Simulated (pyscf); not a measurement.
Optimised with ωB97X-D3(BJ)/def2-SVP in PySCF.

**Question.** How much does it cost (ΔH, 298 K, ωB97M-D3(BJ)/def2-TZVP) to split HO–CH₂–SnH₃ at its H–O bond into •O–CH₂–SnH₃ + H•?

**Answer.** H–O to •O–CH₂–SnH₃ + H•: 87.0 kcal/mol. The 7 functionals that were run give +81.2 (PBE) to +87.0 kcal/mol (ωB97M-D3(BJ)/def2-TZVP). HO–CH₂–SnH₃ lies 31.7 kcal/mol over its isomer H₃C–SnH₂–OH (electronic energy, ωB97M-D3(BJ)/def2-TZVP). •O–CH₂–SnH₃ lies 48.6 kcal/mol over its isomer H₃C–SnH•–OH (electronic energy, ωB97M-D3(BJ)/def2-TZVP). Elements past Kr carry the def2 core potentials, without spin-orbit coupling.
